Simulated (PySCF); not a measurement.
**triplet SiPH5: levels of theory compared**

Aim: a comparison of 6 runs (U-r2SCAN/STO-3G, U-wB97X-V/STO-3G, UPBE/STO-3G, UMP2/STO-3G, UCISD/STO-3G, FCI/STO-3G) of triplet SiPH5. The job is set up through a Python script.

The calculation is run with PySCF 2.14.0.

2 further runs of the same task are left out: 2 set aside as unsound or not needed.

## 1. Starting point

The species is SiPH5 (7 atoms), meant as a triplet with charge 0. SMILES of the parent species: `[SiH3]P`. The shape is that of a GFN2-xTB optimisation. That shape belongs to the parent species and isn't relaxed for this state.

Bond lengths: Si1–P2 2.234 Å, Si1–H3 1.462 Å, Si1–H4 1.462 Å, Si1–H5 1.465 Å, P2–H6 1.383 Å, P2–H7 1.383 Å. Angles: Si1–P2–H6 95.7°, Si1–P2–H7 95.8°, P2–Si1–H3 106.9°, P2–Si1–H4 106.8°, P2–Si1–H5 113.1°, H6–P2–H7 92.2°, H3–Si1–H4 111.1°, H3–Si1–H5 109.5°, H4–Si1–H5 109.5°.

## 2. The energy at U-r2SCAN/STO-3G (run 1)

input.py reads:

```python
from pyscf import gto, dft

mol = gto.M(
    atom='''
Si  -0.640830  -0.361550  -0.395920
P    1.061310  -0.009120   1.007680
H   -1.825500  -0.602940   0.426340
H   -0.298920  -1.544330  -1.184630
H   -0.890510   0.768910  -1.293660
H    0.664680   1.260240   1.387120
H    1.929760   0.488790   0.053060
''',
    basis='sto-3g',
    verbose=3,
    spin=2,
    charge=0,
    max_memory=1860,
)

calc0 = dft.UKS(mol, xc='r2scan')
calc0.grids.level = 5
calc0.conv_tol = 1e-10
calc0.kernel()
if not calc0.converged:
    calc0 = calc0.newton().run(calc0.mo_coeff, calc0.mo_occ)

etot = calc0.e_tot
print('E(%s) = %.9f' % ('R2SCAN', etot))
```

Launch:

```sh
$ OMP_NUM_THREADS=1 python input.py
```

Output:

```text
WARN: HOMO 0.110905855544857 >= LUMO -0.256515916602918

WARN: HOMO 0.179255930317549 >= LUMO -0.0985116587565703

WARN: HOMO 0.176626430083258 >= LUMO -0.0946787387941758

WARN: HOMO 0.176437669108239 >= LUMO -0.0924667769453546

WARN: HOMO 0.175438486768126 >= LUMO -0.0933111271444482

WARN: HOMO 0.175597957846683 >= LUMO -0.0929997980842457

WARN: HOMO 0.175609782248733 >= LUMO -0.0930195626410698

WARN: HOMO 0.175603918113836 >= LUMO -0.0930269781385307

WARN: HOMO 0.175604043228991 >= LUMO -0.0930267980973121

WARN: HOMO 0.175603238913075 >= LUMO -0.0930262087932146

WARN: HOMO 0.175603905936931 >= LUMO -0.0930264504196777

converged SCF energy = -626.271272894392  <S^2> = 2.0048212  2S+1 = 3.0032124
E(R2SCAN) = -626.271272894
```

Run time: 7.2 s. Hardware: 1 thread of Intel Xeon 6975P-C (Granite Rapids), shared host; peak memory 0.24 GiB.

## 3. The energy at U-wB97X-V/STO-3G (run 2)

calc.py reads:

```python
from pyscf import gto, dft

mol = gto.M(
    atom='''
Si  -0.640830  -0.361550  -0.395920
P    1.061310  -0.009120   1.007680
H   -1.825500  -0.602940   0.426340
H   -0.298920  -1.544330  -1.184630
H   -0.890510   0.768910  -1.293660
H    0.664680   1.260240   1.387120
H    1.929760   0.488790   0.053060
''',
    max_memory=1860,
    basis='sto-3g',
    verbose=3,
    spin=2,
)

mf = dft.UKS(mol)
mf.xc = 'wb97x-v'
mf.grids.level = 5
mf.conv_tol = 1e-10
mf.nlcgrids.level = 1
mf.kernel()
if not mf.converged:
    mf = mf.newton().run(mf.mo_coeff, mf.mo_occ)

energy = mf.e_tot
print(f'total energy: {energy:.8f} hartree')
```

Launch:

```sh
$ OMP_NUM_THREADS=1 python calc.py
```

Output:

```text
WARN: HOMO 0.196565952762789 >= LUMO -0.262816898437003

WARN: HOMO 0.0677307617645863 >= LUMO 0.00775674906198465

WARN: HOMO 0.0595445235436989 >= LUMO 0.00689734309127121

WARN: HOMO 0.0584004177669663 >= LUMO 0.0120655624504613

WARN: HOMO 0.0569059435492399 >= LUMO 0.011027040688411

WARN: HOMO 0.0567702821695351 >= LUMO 0.011384995638984

WARN: HOMO 0.0563729533545974 >= LUMO 0.0113784221705938

WARN: HOMO 0.0563110005817195 >= LUMO 0.0114494963160903

WARN: HOMO 0.0562451368184622 >= LUMO 0.0114330025692323

WARN: HOMO 0.0562418429096476 >= LUMO 0.0114393579428878

WARN: HOMO 0.0562417355120246 >= LUMO 0.0114394462878533

WARN: HOMO 0.0562418798719798 >= LUMO 0.0114390360015305

WARN: HOMO 0.0562419453269064 >= LUMO 0.0114390802756561

WARN: HOMO 0.0562419418949676 >= LUMO 0.0114391564967962

WARN: HOMO 0.0562419284455771 >= LUMO 0.01143912907086

converged SCF energy = -626.220573854895  <S^2> = 2.0029725  2S+1 = 3.001981
total energy: -626.22057385 hartree
```

Wall time 33 s (1 thread of Intel Xeon 6975P-C (Granite Rapids), shared host); peak memory 0.23 GiB.

Run 3 isn't shown in full; the table further down has it.

## 4. A single-point energy at UMP2/STO-3G (run 4)

start.xyz reads:

```xyz
7

Si    -0.640830    -0.361550    -0.395920
P      1.061310    -0.009120     1.007680
H     -1.825500    -0.602940     0.426340
H     -0.298920    -1.544330    -1.184630
H     -0.890510     0.768910    -1.293660
H      0.664680     1.260240     1.387120
H      1.929760     0.488790     0.053060
```

calc.py reads:

```python
from pyscf import gto, mp

mol = gto.M(
    atom='start.xyz',
    max_memory=1860,
    charge=0,
    spin=2,
    basis='sto-3g',
    verbose=4,
)

calc0 = mol.UHF()
calc0.conv_tol = 1e-10
calc0.kernel()
if not calc0.converged:
    calc0 = calc0.newton().run(calc0.mo_coeff, calc0.mo_occ)

pt = mp.MP2(calc0, frozen=10).run()
e_tot = pt.e_tot
print('Final energy', e_tot)
```

Launch:

```sh
$ OMP_NUM_THREADS=1 python calc.py
```

Output:

```text
PySCF version 2.14.0

[... 42 lines left out ...]
WARN: HOMO 0.277484050954622 >= LUMO -0.240329185375441
[... 54 lines left out ...]
converged SCF energy = -625.129137467814  <S^2> = 2.012963  2S+1 = 3.0086296
[... 1 line left out ...]
******** <class 'pyscf.mp.ump2.UMP2'> ********
nocc = (np.int64(8), np.int64(6)), nmo = (13, 13)
frozen orbitals 10
E(UMP2) = -625.192934351886  E_corr = -0.0637968840728018
E(SCS-UMP2) = -625.20407347787  E_corr = -0.0749360100562317
E_corr(same-spin) = -0.001869520189766
E_corr(oppo-spin) = -0.0619273638830358
Final energy -625.1929343518865
```

It took 0.52 s on 1 thread of Intel Xeon 6975P-C (Granite Rapids), shared host; peak memory 0.12 GiB.

Run 5 isn't shown in full; the table further down has it.

## 5. The energy at FCI/STO-3G (run 6)

input.xyz reads:

```xyz
7

Si    -0.640830    -0.361550    -0.395920
P      1.061310    -0.009120     1.007680
H     -1.825500    -0.602940     0.426340
H     -0.298920    -1.544330    -1.184630
H     -0.890510     0.768910    -1.293660
H      0.664680     1.260240     1.387120
H      1.929760     0.488790     0.053060
```

run.py reads:

```python
from pyscf import gto, mcscf

molecule = gto.Mole()
molecule.atom = 'input.xyz'
molecule.max_memory = 1860
molecule.spin = 2
molecule.verbose = 3
molecule.basis = 'sto-3g'
molecule.build()

hf = molecule.ROHF()
hf.conv_tol = 1e-10
hf.kernel()
if not hf.converged:
    hf = hf.newton().run(hf.mo_coeff, hf.mo_occ)

cas = mcscf.CASCI(hf, hf.mo_coeff.shape[-1] - 10, (molecule.nelec[0] - 10, molecule.nelec[1] - 10))  # full CI above the frozen core
cas.fix_spin_(ss=2.0)
cas.kernel()
energy = cas.e_tot
print('E = %.10f Eh' % energy)
```

Launch:

```sh
$ OMP_NUM_THREADS=1 python run.py
```

Output:

```text
converged SCF energy = -625.126893008963
CASCI E = -625.227755160062  E(CI) = -31.4289601746250  S^2 = 2.0000000
E = -625.2277551601 Eh
```

It took 23 s on 1 thread of Intel Xeon 6975P-C (Granite Rapids), shared host; peak memory 0.6 GiB.

## 6. Overview of the runs

| run | level | nlc grid | integration grid | energy (Eh) | dipole moment (D) of the reference | ⟨S²⟩ | wall time |
| --- | --- | --- | --- | --- | --- | --- | --- |
| 1 | U-r2SCAN/STO-3G | – | 5 | -626.271273 | 2.51 | 2.005 | 7.2 s |
| 2 | U-wB97X-V/STO-3G | 1 | 5 | -626.220574 | 2.60 | 2.003 | 33 s |
| 3 | UPBE/STO-3G | – | 5 | -625.969507 | 2.29 | 2.003 | 4.8 s |
| 4 | UMP2/STO-3G | – | – | -625.192934 | 2.86 | 2.013 | 0.52 s |
| 5 | UCISD/STO-3G | – | – | -625.221516 | 2.86 | 2.013 | 0.48 s |
| 6 | FCI/STO-3G | – | – | -625.227755 | 2.80 | – | 23 s |

## 7. Outcome

```
                                           quantity          value
                                run 6: total energy  -625.22776 Eh
        run 6: dipole moment (Hartree–Fock density)         2.80 D
run 6: correlation energy (10 core orbitals frozen)     -100.9 mEh
```

Against full CI in this basis: UMP2 +34.8 mEh; UCISD +6.2 mEh. Over runs 1, 2, 3 the dipole moment (its size) runs from 2.29 D (UPBE/STO-3G) to 2.60 D (U-wB97X-V/STO-3G). Totals of different functionals can't be ranked against each other. In runs 1, 2, 3, 4, 5, 6 the basis is minimal, so the values are rough. All runs together took 69 s, the longest 33 s.
